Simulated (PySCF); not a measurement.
Static polarisabilities and like-pair C6 coefficients by linear response at CAM-B3LYP/def2-SVPD (PySCF, frozen core in the response, non-relativistic, gas phase), PBE0-D3(BJ)/def2-SVP geometries, one conformer each; atomic units unless stated. Spin–orbit coupling is left out although an atom past zinc is present.

```json
{"label": "P", "species": "`[PH3+][BH2-]C1CCC1`", "α": "90.8", "C6": "3212"}
{"label": "Q", "species": "`[F][Cu]`", "α": "20.1", "C6": "107.5"}
{"label": "R", "species": "`CC(C)(C)BP`", "α": "92.4", "C6": "3236"}
{"label": "S", "species": "`C[O][GeH2][SiH3]`", "α": "80.0", "C6": "2205"}
{"label": "T", "species": "`[CH3][GeH2][O][SiH3]`", "α": "73.0", "C6": "1966"}
{"label": "U", "species": "`N1(N(C)CC1)C`", "α": "66.1", "C6": "1929"}
```

Problem. Estimate the unlike-pair coefficients by the rule C6(AB) = 2·C6(AA)·C6(BB) / [C6(AA)·αB/αA + C6(BB)·αA/αB], and compare with the geometric mean, for PS, PT, PU, QU, RS, RT, ST and SU.

Solution. 
| pair | combination rule | geometric mean | ratio |
| --- | --- | --- | --- |
| PS | 2656 | 2661 | 0.998 |
| PT | 2512 | 2513 | 1.000 |
| PU | 2485 | 2489 | 0.998 |
| QU | 441 | 455.4 | 0.968 |
| RS | 2668 | 2671 | 0.999 |
| RT | 2522 | 2522 | 1.000 |
| ST | 2081 | 2082 | 0.999 |
| SU | 2047 | 2063 | 0.992 |

The rule is exact for one-pole polarisabilities and never exceeds the geometric mean; the two meet where both partners have the same effective excitation energy. These unlike-pair values are estimates, not computed integrals.

Time and hardware: 6 timed runs behind this (TDDFT CAM-B3LYP/def2-SVPD; inputs of 2 to 18 atoms) needed 1.6 s to 9 min of wall time each (median 4.2 min), on one thread of various AMD EPYC, Arm Neoverse and Intel Xeon processors (where recorded). Some hosts were shared with other jobs.
